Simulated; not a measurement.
Input file for the program: R-CAM-B3LYP/def2-TZVPPD on H2O (SMILES O). Files ending in .json are basis or fitting sets from the Basis Set Exchange.

Input:
```yaml
crystal:
  periodic: [false, false, false]
  atoms:
    - {symbol: O, position_ang: [-0.21921492, 0.30778628, 0.17249084]}
    - {symbol: H, position_ang: [0.30394542, 0.10224478, 0.96662942]}
    - {symbol: H, position_ang: [0.12508768, -0.26414696, -0.51973432]}
basis:
  gaussian:
    orbitals: def2-TZVPPD.json
hamiltonian:
  xc: {name: CAM-B3LYP}
scf: {lower_state_search: off}
```

The head of its log:

```
WARN dft: RAYON_NUM_THREADS=1 ignored (pool sized by the plan → 1); use --threads N
Functional definition: CAM-B3LYP
these checks for a lower state are left out or cut short: stability, starts, cluster_reference, orbital_swaps, neighbouring_geometries, increment
integrals: 0.01 GiB planned
302 factors; their error is unknown
integrals: 0.04 GiB planned
104 factors; integrals over basis functions are off by at most 3.7e-5 eV
mean field: 0.13 GiB planned
mean field evaluation 1: about -2076.2743 eV, gradient 4.9e1 eV
mean field evaluation 2: about -2072.8308 eV, gradient 6.7e1 eV
```

Q: What total energy does the run end on?

A: -76.4412 hartree.
